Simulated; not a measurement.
PBE against CCSD(T) for SiH4. Each level is taken at its own relaxed geometries (where no basis is named, def2-TZVP; correlated levels with the program's default frozen cores; DFT functionals carry a dispersion term only where D3 is named; B3LYP without a tag has the VWN-RPA local term).

The structure compared is the lowest at CCSD(T) among those that both levels reach and that pass the checks made (modes over 15 cm⁻¹, clear bonding, no singlet with degenerate open orbitals and, where defined, T1 under 0.022 for singlets or 0.03 for open shells and <S²> within 0.1 of the pure value). Its geometry at CCSD(T):

```xyz
5

Si     0.0000     0.0000     0.0000
H     -0.1741     1.2243    -0.8142
H     -0.7549     0.1379     1.2662
H      1.4369    -0.1926     0.3005
H     -0.5079    -1.1695    -0.7526
```
Charge 0, spin multiplicity 1.

```json
[
 {"quantity": "mean Si–H bond of the singlet (Å)", "B3LYP/6-31G*": "1.486", "LDA/6-31G*": "1.499", "PBE": "(withheld)", "r2SCAN": "1.483", "B3LYP (VWN5)": "1.481", "PBE0": "1.485", "CCSD(T)": "1.481"},
 {"quantity": "highest mode of the singlet (cm⁻¹)", "B3LYP/6-31G*": "2267", "LDA/6-31G*": "2205", "PBE": "(withheld)", "r2SCAN": "2243", "B3LYP (VWN5)": "2242", "PBE0": "2245", "CCSD(T)": "2272"},
 {"quantity": "harmonic zero-point energy of the singlet (kcal/mol)", "B3LYP/6-31G*": "19.66", "LDA/6-31G*": "18.83", "PBE": "(withheld)", "r2SCAN": "19.49", "B3LYP (VWN5)": "19.56", "PBE0": "19.48", "CCSD(T)": "19.78"}
]
```

**Question.** Estimate the withheld PBE values from the levels shown.

**Answer.** 
- mean Si–H bond of the singlet (Å), PBE: 1.493
- highest mode of the singlet (cm⁻¹), PBE: 2188
- harmonic zero-point energy of the singlet (kcal/mol), PBE: 18.92

PBE − CCSD(T): mean Si–H bond of the singlet (Å) +0.013; highest mode of the singlet (cm⁻¹) -84; harmonic zero-point energy of the singlet (kcal/mol) -0.86.

Singlets are unrestricted at B3LYP/6-31G*, LDA/6-31G*, PBE, r2SCAN, B3LYP (VWN5), PBE0, CCSD(T). CCSD(T) started from a stationary point reached with PBE0/def2-TZVP. Only some starts were tried; other isomers or loose complexes may lie lower. Multiplicity 3 is left out (a mode under 15 cm⁻¹ at CCSD(T)). Multiplicity 5 is left out (unconverged or unlike at the two levels, or too high above the lowest end found). Modes are matched by rank, not by symmetry. 

CCSD(T) is a level with limits of its own, so these are differences from it and not errors. Differences are taken before rounding.
Bonds are judged by distance (1.2 times the sum of covalent radii, 1.32 for bridging hydrogen, 1.5 where pieces are held stiffly; atoms across a flat four-ring of two O, N, S or halogen bridges, and doubly bridged s-block atoms, are not joined).
